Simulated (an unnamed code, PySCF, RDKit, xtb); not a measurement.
# Which structure has the formula N2H4?, part 2 of 2

Task: start from the formula N2H4, draw up candidate structures, narrow them down in stages, and characterise the one that lies lowest at 200 K.

xtb, the unnamed code and PySCF; isolated molecules. Earlier steps stand in the parts before.

## (13) Frequencies after a tight-binding relaxation (GFN2-xTB)

Input file start.xyz:

```xyz
6
c649a
N      0.059465    -0.958523    -0.540545
N      0.237371    -2.221242     0.079942
H      0.064323    -0.184956     0.130547
H     -0.857258    -0.953514    -0.986147
H     -0.117873    -2.242535     1.040224
H      1.238178    -2.406778     0.134053
```

Launch:

```console
$ xtb start.xyz --gfn 2 --ohess tight
```

What it wrote, cut to the lines that bear on the results:

```text
* xtb version 6.7.1
[...]
          :  # basis functions                  12          :
[...]
          :  # electrons                        14          :
[...]
          :  Hamiltonian                  GFN2-xTB          :
[...]
          :  net charge                          0          :
          :  unpaired electrons                  0          :
[...]
   *** convergence criteria satisfied after 8 iterations ***
[...]
   *** GEOMETRY OPTIMIZATION CONVERGED AFTER 7 ITERATIONS ***
[...]
   *** convergence criteria satisfied after 3 iterations ***
[...]
         ::                     SUMMARY                     ::
         :::::::::::::::::::::::::::::::::::::::::::::::::::::
         :: total energy              -7.817403372868 Eh    ::
         :: gradient norm              0.000102446471 Eh/a0 ::
         :: HOMO-LUMO gap              9.945119999562 eV    ::
         ::.................................................::
         :: SCC energy                -7.893610666522 Eh    ::
         :: -> isotropic ES            0.016378720970 Eh    ::
         :: -> anisotropic ES          0.001530111006 Eh    ::
         :: -> anisotropic XC          0.014141570178 Eh    ::
         :: -> dispersion             -0.001211393621 Eh    ::
         :: repulsion energy           0.076207293654 Eh    ::
         :: add. restraining           0.000000000000 Eh    ::
         :: total charge               0.000000000000 e     ::
         :::::::::::::::::::::::::::::::::::::::::::::::::::::
[...]
         7        2.0000           -0.3708099             -10.0903 (HOMO)
         8                         -0.0053335              -0.1451 (LUMO)
[...]
     #   Z          covCN         q      C6AA      α(0)
     1   7          2.696    -0.267    26.921     7.706
     2   7          2.696    -0.267    26.921     7.706
     3   1          0.860     0.122     1.606     1.985
     4   1          0.860     0.145     1.434     1.876
     5   1          0.860     0.122     1.606     1.985
     6   1          0.860     0.145     1.434     1.876
[...]
          | TOTAL ENERGY               -7.817403372868 Eh   |
          | TOTAL ENTHALPY             -7.762381957485 Eh   |
          | TOTAL FREE ENERGY          -7.788665328306 Eh   |
          | GRADIENT NORM               0.000102446110 Eh/α |
[...]
```

## (14) Electronic excitations (TD-CAM-B3LYP/def2-SVPD)

An in-house driver calls PySCF's response routines at TD-CAM-B3LYP/def2-SVPD; it has no typed input.

What it wrote:

```text
coarse grid: 4608 points
cycle   1  E = -111.7152833960  dE =  2.825e-02  |g| = 2.834e-01  |ddm| = 2.617e+00
cycle   2  E = -111.7243403373  dE = -9.057e-03  |g| = 2.342e-01  |ddm| = 1.384e+00
cycle   3  E = -111.7357056647  dE = -1.137e-02  |g| = 4.237e-02  |ddm| = 4.837e-01
cycle   4  E = -111.7360854747  dE = -3.798e-04  |g| = 5.716e-03  |ddm| = 7.583e-02
cycle   5  E = -111.7360960394  dE = -1.056e-05  |g| = 9.594e-04  |ddm| = 2.296e-02
cycle   6  E = -111.7360964698  dE = -4.304e-07  |g| = 1.878e-04  |ddm| = 6.016e-03
final grid: 43472 points
cycle   7  E = -111.7456818501  dE = -9.218e-06  |g| = 3.199e-03  |ddm| = 1.501e-02
cycle   8  E = -111.7456815891  dE =  2.609e-07  |g| = 3.477e-03  |ddm| = 1.191e-02
cycle   9  E = -111.7456841761  dE = -2.587e-06  |g| = 9.831e-05  |ddm| = 5.692e-03
cycle  10  E = -111.7456841799  dE = -3.844e-09  |g| = 3.183e-05  |ddm| = 2.614e-04
cycle  11  E = -111.7456841803  dE = -3.726e-10  |g| = 1.262e-05  |ddm| = 1.148e-04
converged SCF energy = -111.7456841803

Static polarisability (au): isotropic 21.685, principal 20.054 20.340 24.663

Singlet excitations
state   eV       nm        f      main configurations
  1   6.6200    187.3   0.01482   H->L 0.95
  2   6.6404    186.7   0.01376   H-1->L 0.94
  3   7.6950    161.1   0.02831   H->L+1 0.93
  4   7.7413    160.2   0.03772   H-1->L+1 0.93
  5   8.4507    146.7   0.00174   H-1->L+2 0.83, H->L+3 0.14
  6   8.4895    146.0   0.01366   H->L+2 0.73, H-1->L+3 0.24
  7   8.9109    139.1   0.01231   H->L+3 0.83, H-1->L+2 0.14
  8   9.0632    136.8   0.10947   H-1->L+3 0.73, H->L+2 0.25

Triplet excitations (Tamm-Dancoff, eV): 6.2540 6.2964 7.3122
```

The roots found:

```
excited state  energy (eV)  strength
            1        6.620    0.0148
            2        6.640    0.0138
            3        7.695    0.0283
            4        7.741    0.0377
            5        8.451    0.0017
            6        8.489    0.0137
            7        8.911    0.0123
            8        9.063    0.1095
```

## (15) NMR shieldings (GIAO PBE0/pcSseg-1)

An in-house driver calls PySCF's response routines at GIAO PBE0/pcSseg-1; it has no typed input.

What it wrote:

```text
coarse grid: 4608 points
cycle   1  E = -111.6938376311  dE =  6.169e-02  |g| = 3.210e-01  |ddm| = 1.940e+00
cycle   2  E = -111.6936074933  dE =  2.301e-04  |g| = 3.346e-01  |ddm| = 4.953e-01
cycle   3  E = -111.7167151872  dE = -2.311e-02  |g| = 4.408e-02  |ddm| = 2.446e-01
cycle   4  E = -111.7170742230  dE = -3.590e-04  |g| = 4.733e-03  |ddm| = 2.780e-02
cycle   5  E = -111.7170788933  dE = -4.670e-06  |g| = 5.340e-04  |ddm| = 3.880e-03
final grid: 43472 points
cycle   6  E = -111.7227261504  dE = -9.639e-06  |g| = 6.813e-03  |ddm| = 1.151e-02
cycle   7  E = -111.7227212564  dE =  4.894e-06  |g| = 8.427e-03  |ddm| = 9.611e-03
cycle   8  E = -111.7227358616  dE = -1.461e-05  |g| = 2.042e-04  |ddm| = 5.302e-03
cycle   9  E = -111.7227358691  dE = -7.539e-09  |g| = 3.462e-05  |ddm| = 1.688e-04
cycle  10  E = -111.7227358693  dE = -1.931e-10  |g| = 2.632e-05  |ddm| = 4.528e-05
converged SCF energy = -111.7227358693

GIAO shielding tensors (ppm)
atom      isotropic    diamagn.    paramagn.     s11        s22        s33       span
  0 N      199.882     314.133    -114.251    154.597    184.851    260.198    105.602
  1 N      199.889     308.542    -108.653    154.607    184.851    260.210    105.603
  2 H       29.135      32.734      -3.600     21.827     28.038     37.539     15.712
  3 H       29.048      30.954      -1.906     22.633     27.227     37.284     14.652
  4 H       29.135      29.453      -0.319     21.827     28.038     37.539     15.712
  5 H       29.048      29.111      -0.063     22.633     27.227     37.285     14.652
```

Isotropic shieldings, averaged over atoms that the bond graph makes equivalent (absolute, not shifts):

```
         atoms  shielding (ppm)
        N1, N2            199.9
H3, H4, H5, H6            29.09
```

## (16) The cation at the same geometry (PBE0/def2-TZVPD)

Input file input.yaml:

```yaml
crystal:
  periodic: [false, false, false]
  atoms:
    - {symbol: N, position_ang: [0.059465, -0.958523, -0.540545]}
    - {symbol: "N", position_ang: [0.237371, -2.221242, 0.079942]}
    - {symbol: H, position_ang: [0.064323, -0.184956, 0.130547]}
    - {symbol: H, position_ang: [-0.857258, -0.953514, -0.986147]}
    - {symbol: H, position_ang: [-0.117873, -2.242535, 1.040224]}
    - {symbol: H, position_ang: [1.238178, -2.406778, 0.134053]}
basis:
  gaussian:
    orbitals: def2-TZVPD
total_charge: 1
hamiltonian:
  xc: pbe0
magnetization:
  spin_polarized: true
  initial_magnetization: 1
```

Launch:

```console
$ dft run input.yaml --threads 1 --pin off --max-ram 2610MiB --events-out events.jsonl --progress --plain --runs-dir runs
```

What it wrote:

```text
Warning: RAYON_NUM_THREADS=1 ignored (pool sized by the plan → 1); use --threads N
[... 2 set-up lines as earlier in the session ...]
  parameter a = 0.25
  parameter kappa = 0.804
  parameter beta = 0.06672455060314922
  exchange = (1 - a)*pbe_x(kappa = kappa, mu = beta*pi^2/3) + a*exact_x
  correlation = pbe_c(beta = beta)
562 factors; their error is unknown
mean field evaluation 1: about -3023.4385 eV, gradient 4.7e1 eV
mean field evaluation 2: about -3021.4344 eV, gradient 5.1e1 eV
mean field evaluation 4: about -3031.8237 eV, gradient 5.7e-1 eV
mean field evaluation 8: about -3031.8215 eV, gradient 1.4e-2 eV
mean field evaluation 16: about -3031.8215 eV, gradient 1.1e-4 eV
mean field evaluation 32: about -3031.8623 eV, gradient 7.1e-2 eV
mean field -3031.86250176 eV, -111.4188918695 hartree, gradient 4.4e-6 eV, S^2 0.755984; 2 other end points of the search recorded, 0 dependent functions left out
reference -3031.86252107 eV, -111.4188925792 hartree; 9, 8 occupied and 101, 102 virtual orbitals, 562 factors
Total energy: -3031.86252107 eV, -111.4188925792 hartree
```

It took 7.5 s on 1 thread of Arm Neoverse V2, shared host.

Difference from the parent: 10.02 eV.

## (17) The anion at the same geometry (PBE0/def2-TZVPD)

Input file input.yaml:

```yaml
crystal:
  periodic: [false, false, false]
  atoms:
    - {symbol: "N", position_ang: [0.059465, -0.958523, -0.540545]}
    - {symbol: "N", position_ang: [0.237371, -2.221242, 0.079942]}
    - {symbol: H, position_ang: [0.064323, -0.184956, 0.130547]}
    - {symbol: H, position_ang: [-0.857258, -0.953514, -0.986147]}
    - {symbol: H, position_ang: [-0.117873, -2.242535, 1.040224]}
    - {symbol: H, position_ang: [1.238178, -2.406778, 0.134053]}
basis:
  gaussian: {orbitals: def2-TZVPD}
total_charge: -1
magnetization: {spin_polarized: true, initial_magnetization: 1}
hamiltonian: {xc: {name: PBE0}}
scf: {lower_state_search: off}
```

Launch:

```console
$ dft run input.yaml --threads 1 --pin off --max-ram 2610MiB --events-out events.jsonl --progress --plain --runs-dir runs
```

What it wrote, cut to the lines that bear on the results:

```text
Warning: RAYON_NUM_THREADS=1 ignored (pool sized by the plan → 1); use --threads N
[... 2 set-up lines as earlier in the session ...]
[...]
562 factors; their error is unknown
[...]
a density is far from that of the atoms, so the factors are made again for it
815 factors; integrals over basis functions are off by at most 1.0e-3 eV
mean field -3040.35263461 eV, -111.7308984970 hartree, gradient 7.7e-6 eV, S^2 0.750495; 0 other end points of the search recorded, 0 dependent functions left out
reference -3040.35266416 eV, -111.7308995830 hartree; 10, 9 occupied and 100, 101 virtual orbitals, 815 factors
Total energy: -3040.35266416 eV, -111.7308995830 hartree
Checks for a lower state left out: stability, starts, cluster_reference, orbital_swaps, neighbouring_geometries, increment
```

It took 2.7 s on 1 thread of Arm Neoverse V2, shared host.

Parent less the species with the added electron: -1.53 eV. The extra electron isn't bound at this geometry, so the number measures the basis, not the molecule.

## (18) The triplet at the same geometry (PBE0/def2-TZVPD)

Edit input.yaml of step 17 so:

```diff
@@ -11,5 +11,3 @@
   gaussian: {orbitals: def2-TZVPD}
-total_charge: -1
-magnetization: {spin_polarized: true, initial_magnetization: 1}
+magnetization: {spin_polarized: true, initial_magnetization: 2}
 hamiltonian: {xc: {name: PBE0}}
-scf: {lower_state_search: off}
```

Launch:

```console
$ dft run input.yaml --threads 1 --pin off --max-ram 2610MiB --events-out events.jsonl --progress --plain --runs-dir runs
```

What it wrote, cut to the lines that bear on the results:

```text
Warning: RAYON_NUM_THREADS=1 ignored (pool sized by the plan → 1); use --threads N
[... 7 set-up lines as earlier in the session ...]
562 factors; their error is unknown
mean field evaluation 1: about -3028.6580 eV, gradient 3.7e1 eV
mean field evaluation 2: about -3021.3114 eV, gradient 5.8e1 eV
mean field evaluation 4: about -3035.8430 eV, gradient 1.3e0 eV
mean field evaluation 8: about -3035.8528 eV, gradient 4.3e-2 eV
mean field evaluation 16: about -3035.8426 eV, gradient 5.8e-4 eV
mean field evaluation 32: about -3035.9090 eV, gradient 1.3e-2 eV
mean field evaluation 64: about -3035.5238 eV, gradient 1.3e0 eV
mean field -3035.90899425 eV, -111.5675977256 hartree, gradient 8.6e-6 eV, S^2 2.003702; 8 other end points of the search recorded, 0 dependent functions left out
reference -3035.90902269 eV, -111.5675987708 hartree; 10, 8 occupied and 100, 102 virtual orbitals, 562 factors
Total energy: -3035.90902269 eV, -111.5675987708 hartree
```

Run time: 13 s. Hardware: 1 thread of Arm Neoverse V2, shared host.

It lies 5.97 eV above the singlet.

## (19) Stability of the closed-shell solution (PBE0/def2-SVP)

Input file input.xyz:

```xyz
6
H4N2
N      0.059465    -0.958523    -0.540545
N      0.237371    -2.221242     0.079942
H      0.064323    -0.184956     0.130547
H     -0.857258    -0.953514    -0.986147
H     -0.117873    -2.242535     1.040224
H      1.238178    -2.406778     0.134053
```

Input file calc.py:

```python
from pyscf import gto, dft

molecule = gto.M(
    atom='input.xyz',
    basis='def2-svp',
    charge=0,
    verbose=3,
    max_memory=1860,
)

mf = dft.RKS(molecule)
mf.xc = 'pbe0'
mf = mf.density_fit(auxbasis='def2-universal-jkfit')
mf.max_cycle = 100
mf.grids.level = 3
mf.kernel()
if not mf.converged:
    mf = mf.newton().run(mf.mo_coeff, mf.mo_occ)

e_tot = mf.e_tot
print('Final energy', e_tot)
mo_i, mo_e, stable_i, stable_e = mf.stability(internal=True, external=True, return_status=True)
print('stable: internal', stable_i, 'external', stable_e)
```

Launch:

```console
$ OMP_NUM_THREADS=1 python calc.py
```

What it wrote:

```text
converged SCF energy = -111.649469292257
Final energy -111.64946929225735
<class 'pyscf.df.df_jk.DFRKS'> wavefunction is stable in the internal stability analysis
<class 'pyscf.df.df_jk.DFRKS'> wavefunction is stable in the real -> complex stability analysis
<class 'pyscf.df.df_jk.DFRKS'> wavefunction is stable in the RHF/RKS -> UHF/UKS stability analysis
stable: internal True external True
```

## (20) Summary of results

The summary covers parts 1 to 2.

| quantity | value |
| --- | --- |
| lowest structure found | NN, singlet, C2 |
| next finalist | [NH-][NH3+], singlet, 46.3 kcal/mol higher in G |
| share at equilibrium, among the finalists | 100.0 % |
| funnel | 2 starts, 2 minima at GFN2-xTB, 4 screening runs, 3 relaxed, 2 ranked |
| harmonic wavenumbers, lowest and highest (r2SCAN-D4/def2-SVP) | 459 and 3556 cm⁻¹ |
| rotational constants, same geometry | 4.797, 0.8225, 0.8198 cm⁻¹ |
| dipole moment (PBE0/def2-TZVPD) | 1.95 D |
| HOMO energy (PBE0/def2-TZVPD) | -7.30 eV |
| LUMO energy (PBE0/def2-TZVPD) | 0.33 eV |
| HOMO–LUMO gap (PBE0/def2-TZVPD) | 7.62 eV |
| lowest excitation (TD-CAM-B3LYP/def2-SVPD) | 6.62 eV (f = 0.015) |
| strongest of the states computed, same level | 9.06 eV (f = 0.109) |
| lowest triplet excitation, same level, Tamm-Dancoff | 6.25 eV |
| vertical ionisation energy | 10.02 eV |
| vertical electron affinity | -1.53 eV (unbound: the value depends on the basis) |
| vertical triplet less singlet | +5.97 eV |

**Reading.** The lowest structure found is `NN`. Among the finalists first place is clear (46.3 kcal/mol); structures outside the list aren't covered. GFN2-xTB, HF/STO-3G, r2SCAN-D4/def2-SVP, r2SCAN-D4/def2-SVP, relaxed, HF/def2-TZVPP and MP2/def2-TZVPP already put its bonding pattern lowest among the structures in one piece. The search is not exhaustive (a finite list of starts, one conformer a finalist), so a lower isomer can't be ruled out. Patterns outside the rules of the enumeration were met only by chance.
